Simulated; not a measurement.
System: tetradymite Sb2Te3. Method: rVV10 (plane waves, PAW).

Rigid layers of the crystal as relaxed at this level are moved apart or together:

```json
[
 {"run": "1", "layer repeat (Å)": "9.8533", "energy against free layers (meV/Å²)": "-24.66", "gap on the mesh (eV)": "0.161"},
 {"run": "2", "layer repeat (Å)": "10.003", "energy against free layers (meV/Å²)": "-26.97", "gap on the mesh (eV)": "0.134"},
 {"run": "3", "layer repeat (Å)": "10.153", "energy against free layers (meV/Å²)": "-27.90", "gap on the mesh (eV)": "0.079"},
 {"run": "4", "layer repeat (Å)": "10.353", "energy against free layers (meV/Å²)": "-27.69", "gap on the mesh (eV)": "0.022"},
 {"run": "5", "layer repeat (Å)": "10.653", "energy against free layers (meV/Å²)": "-25.56", "gap on the mesh (eV)": "0.194"},
 {"run": "6", "layer repeat (Å)": "11.153", "energy against free layers (meV/Å²)": "-20.15", "gap on the mesh (eV)": "0.393"},
 {"run": "7", "layer repeat (Å)": "12.153", "energy against free layers (meV/Å²)": "-10.54", "gap on the mesh (eV)": "0.496"},
 {"run": "8", "layer repeat (Å)": "14.153", "energy against free layers (meV/Å²)": "-2.95", "gap on the mesh (eV)": "0.591"}
]
```

The lowest energy of these points lies at a layer repeat of 10.15 Å.

The gaps are read only at the points of a 10 × 10 × 10 k-mesh. Band edges or crossings between these points are missed, so the true gap can be smaller or zero, and the small gaps at short layer repeats show no reliable trend. Spin–orbit coupling, which changes the bands near the gap strongly in this compound, is not included.
